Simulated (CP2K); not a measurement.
# C2H2O2 (glyoxal) at AM1

Aim: the vertical electron affinity of C2H2O2 (glyoxal) at AM1, from 2 runs. 

The calculation is run with CP2K 2026.2.

3 further runs of the same task are left out: 3 that didn't finish.

### 1 The structure to begin with

C2H2O2: 6 atoms, total charge 0, spin state singlet. SMILES: `O=CC=O`. Geometry: relaxed at PBE0-D4/def2-TZVP. This is one conformer, not always the lowest.

Bond lengths: O1–C2 1.197 Å, C2–C3 1.519 Å, C3–O4 1.197 Å, C2–H5 1.108 Å, C3–H6 1.108 Å. Angles: O1–C2–C3 121.5°, C2–C3–O4 121.5°, O1–C2–H5 123.7°, C3–C2–H5 114.8°, C2–C3–H6 114.8°, O4–C3–H6 123.7°.

### 2 The energy at AM1

File qs.inp:

```
&FORCE_EVAL
  METHOD QS
  &DFT
    ! Quickstep
    &QS
      METHOD AM1
      EPS_DEFAULT 1.0E-10
      &SE
        &COULOMB
          CUTOFF [angstrom] 50
          RC_RANGE [angstrom] 0
        &END COULOMB
        &EXCHANGE
          CUTOFF [angstrom] 50
          RC_RANGE [angstrom] 0
        &END EXCHANGE
      &END SE
    &END QS
    &POISSON
      PERIODIC NONE
      POISSON_SOLVER ANALYTIC
    &END POISSON
    &SCF
      SCF_GUESS ATOMIC
      EPS_SCF 1.0E-07
      MAX_SCF 40
      &OT
        MINIMIZER CG
        PRECONDITIONER FULL_SINGLE_INVERSE
      &END OT
      &OUTER_SCF
        EPS_SCF 1.0E-07
        MAX_SCF 5
      &END OUTER_SCF
    &END SCF
    &PRINT
      &MOMENTS
        PERIODIC F
        REFERENCE COM
        MAX_MOMENT 1
      &END MOMENTS
      &MO_CUBES
        NLUMO 3
        NHOMO -1
        WRITE_CUBE F
      &END MO_CUBES
      &HIRSHFELD OFF
      &END HIRSHFELD
    &END PRINT
  &END DFT
  ! structure
  &SUBSYS
    &CELL
      ABC 18.3 18.8 18.5
      PERIODIC NONE
    &END CELL
    &COORD
      O      1.138970    -0.294510    -1.255700
      C      0.523200     0.330160    -0.440590
      C     -0.523400    -0.330110     0.440390
      O     -1.136970     0.293940     1.257630
      H      0.661710     1.415330    -0.264310
      H     -0.663500    -1.414820     0.262570
    &END COORD
    &TOPOLOGY
      &CENTER_COORDINATES
      &END CENTER_COORDINATES
    &END TOPOLOGY
  &END SUBSYS
&END FORCE_EVAL

&GLOBAL
  PROJECT qs
  RUN_TYPE ENERGY
  PRINT_LEVEL MEDIUM
&END GLOBAL
```

Started as:

```bash
$ OMP_NUM_THREADS=1 cp2k.psmp -i qs.inp > qs.out 2>&1
```

The program printed:

```text
CP2K| version string:                                       CP2K version 2026.2
[...]
 GLOBAL| Method name                                                        CP2K
[...]
 GLOBAL| Run type                                                         ENERGY
[...]
                             - Atoms:                                          6
[...]
                             - Spherical basis functions:                     18
[...]
 Number of electrons:                                                         22
[...]
     1 OT CG       0.80E-01    0.0     0.43405893       -28.5596284162 -2.86E+01
[...]
    20 OT CG       0.20E+00    0.0     0.00000005       -33.9404338092 -2.63E-13
  *** SCF run converged in    20 steps ***
  Core-core repulsion energy [eV]:                           1266.51902503652377
  Core Hamiltonian energy [eV]:                             -1499.84732952939748
  Two-electron integral energy [eV]:                        -1380.47573629557337
  Electronic energy [eV]:                                   -2190.08519767718417
  Total energy [eV]:                                         -923.56617264066040
  Atomic reference energy [eV]:                               921.12862209235220
  Heat of formation [kcal/mol]:                               -56.21125546553871
[...]
 SE_DIPOLE| Moment [Debye]          0.00368165      -0.00103222       0.00355162
 SE_DIPOLE| Derivative [a.u.]       0.00000000       0.00000000       0.00000000
 *** WARNING in qs_scf_post_se.F:140 :: Printing of MO cube files not ***
 *** implemented for Semi-Empirical method.                           ***
 ENERGY| Total FORCE_EVAL ( QS ) energy [hartree]            -33.940433809217566
[...]
```

Run time: 0.87 s. Hardware: 1 thread of Arm Neoverse V1, shared host; peak memory 0.14 GiB.

### 3 The doublet anion

File molecule.inp:

```
&GLOBAL
 PROJECT_NAME molecule
 RUN_TYPE ENERGY
 PRINT_LEVEL MEDIUM
&END GLOBAL

&FORCE_EVAL
 METHOD QUICKSTEP
 &DFT
  CHARGE -1
  MULTIPLICITY 2
  SPIN_POLARIZED T
  ! Quickstep
  &QS
   METHOD AM1
   EPS_DEFAULT 1.0E-10
   &SE
    &COULOMB
     CUTOFF [angstrom] 50
     RC_RANGE [angstrom] 0
    &END COULOMB
    &EXCHANGE
     CUTOFF [angstrom] 50
     RC_RANGE [angstrom] 0
    &END EXCHANGE
   &END SE
  &END QS
  &POISSON
   PERIODIC NONE
   POISSON_SOLVER ANALYTIC
  &END POISSON
  ! SCF settings
  &SCF
   SCF_GUESS ATOMIC
   EPS_SCF 1.0E-07
   MAX_SCF 40
   &OT
    MINIMIZER CG
    PRECONDITIONER FULL_SINGLE_INVERSE
   &END OT
   &OUTER_SCF
    EPS_SCF 1.0E-07
    MAX_SCF 5
   &END OUTER_SCF
  &END SCF
  ! extra output
  &PRINT
   &MOMENTS
    PERIODIC F
    REFERENCE COM
    MAX_MOMENT 1
   &END MOMENTS
   &MO_CUBES
    NLUMO 3
    NHOMO -1
    WRITE_CUBE F
   &END MO_CUBES
   &HIRSHFELD OFF
   &END HIRSHFELD
  &END PRINT
 &END DFT
 &SUBSYS
  ! box in angstrom
  &CELL
   ABC 18.3 18.8 18.5
   PERIODIC NONE
  &END CELL
  &COORD
   O      1.138970    -0.294510    -1.255700
   C      0.523200     0.330160    -0.440590
   C     -0.523400    -0.330110     0.440390
   O     -1.136970     0.293940     1.257630
   H      0.661710     1.415330    -0.264310
   H     -0.663500    -1.414820     0.262570
  &END COORD
  &TOPOLOGY
   &CENTER_COORDINATES
   &END CENTER_COORDINATES
  &END TOPOLOGY
 &END SUBSYS
&END FORCE_EVAL
```

Started as:

```bash
$ OMP_NUM_THREADS=1 cp2k.psmp -i molecule.inp -o molecule.out
```

The program printed:

```text
CP2K| version string:                                       CP2K version 2026.2
[...]
 GLOBAL| Method name                                                        CP2K
[...]
 GLOBAL| Run type                                                         ENERGY
[...]
                             - Atoms:                                          6
[...]
                             - Spherical basis functions:                     18
[...]
 Number of electrons:                                                         12
[...]
     1 OT CG       0.80E-01    0.0     0.20514750       -28.9670038564 -2.90E+01
[...]
    26 OT CG       0.50E+00    0.0     0.00000008       -33.9670721153 -1.56E-12
  *** SCF run converged in    26 steps ***
  Core-core repulsion energy [eV]:                           1266.51902503652377
  Core Hamiltonian energy [eV]:                             -1549.64197008860992
  Two-electron integral energy [eV]:                        -1282.33618552399480
  Electronic energy [eV]:                                   -2190.81006285060721
  Total energy [eV]:                                         -924.29103781408344
  Atomic reference energy [eV]:                               921.12862209235220
  Heat of formation [kcal/mol]:                               -72.92704479332886
[...]
 SE_DIPOLE| Moment [Debye]          0.00280110      -0.00078450       0.00271520
 SE_DIPOLE| Derivative [a.u.]       0.00000000       0.00000000       0.00000000
 *** WARNING in qs_scf_post_se.F:140 :: Printing of MO cube files not ***
 *** implemented for Semi-Empirical method.                           ***
 ENERGY| Total FORCE_EVAL ( QS ) energy [hartree]            -33.967072115348714
[...]
```

Run time: 1.6 s. Hardware: 1 thread of Arm Neoverse V1, shared host; peak memory 0.14 GiB.

### 4 Outcome

At AM1:

```
                                         quantity           value
                     singlet C2H2O2: total energy    -33.94043 Eh
                    singlet C2H2O2: dipole moment          0.01 D
                singlet C2H2O2: heat of formation  -56.2 kcal/mol
                      doublet anion: total energy    -33.96707 Eh
                 doublet anion: heat of formation  -72.9 kcal/mol
vertical electron affinity (to the doublet anion)        0.725 eV
```

What this shows: At fixed nuclei the extra electron is bound by 0.72 eV (69.9 kJ/mol). A minimal valence basis can't be trusted even for the sign of an electron affinity.
